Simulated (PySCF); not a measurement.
Species: [Cu(en)2]2+, C4H16CuN4 (charge +2 and doublet state).
Bonds: C1–C2, C2–N3, N3–Cu4, Cu4–N5, Cu4–N6, N6–C7, C7–C8, C8–N9, C1–N5, Cu4–N9. Hydrogens: H10, H11 on C1; H12, H13 on C2; H14, H15 on N3; H16, H17 on N5; H18, H19 on N6; H20, H21 on C7; H22, H23 on C8; H24, H25 on N9.

Computed, not measured: PySCF, PBE0-D3(BJ)/def2-SVP geometry optimisation, gas phase.

Problem. How far are the bound atoms from Cu4?

Solution. 4 atoms: N5 2.050 Å, N6 2.051 Å, N9 2.051 Å, N3 2.051 Å. The nearest atom not counted as bound is H16, at 2.57 Å (others tie with it).

Problem. List the angles at Cu4.

Solution. 
| angle | degrees | distance of the outer atoms (Å) |
| --- | --- | --- |
| N3–Cu4–N9 | 177.1 | 4.10 |
| N5–Cu4–N6 | 176.9 | 4.10 |
| N3–Cu4–N6 | 96.4 | 3.06 |
| N5–Cu4–N9 | 96.3 | 3.05 |
| N6–Cu4–N9 | 83.8 | 2.74 |
| N3–Cu4–N5 | 83.7 | 2.74 |

Problem. What is the shape at Cu4?

Solution. Square planar: angles from 83.7° to 177.1°; τ4 = (360° − α − β)/141° = 0.04 with α and β the two widest (0 for a square, 1 for a tetrahedron).

Problem. What are the other bond lengths?

Solution. C1–C2, C7–C8 1.512 Å; C1–N5 and 3 like bonds 1.482 Å. (A selection.)

Problem. Give some angles away from the centre.

Solution. C2–C1–N5 108.2°, C2–N3–Cu4 108.7°.

Problem. What are the rotational constants (commonest isotopes, rigid rotor)?

Solution. A = 2729, B = 806.0, C = 651.7 MHz: an asymmetric top.

Point group: D2 (tolerance 0.08 Å). Charge +2, doublet. ⟨S²⟩ = 0.753 (exact for a doublet: 0.75). No counter-ion or solvent screens the charge of this multiply charged ion. Not checked by PBE0-D3(BJ)/def2-SVP frequencies.

The run took 3.9 min wall on an x86-64 server with one thread (shared host). That covers the optimisation of the geometry.

Neither the SCF state along the optimisation nor the shape of the open-shell metal species was proved the lowest: other solutions of the same spin, or a structure of lower symmetry, can lie below.
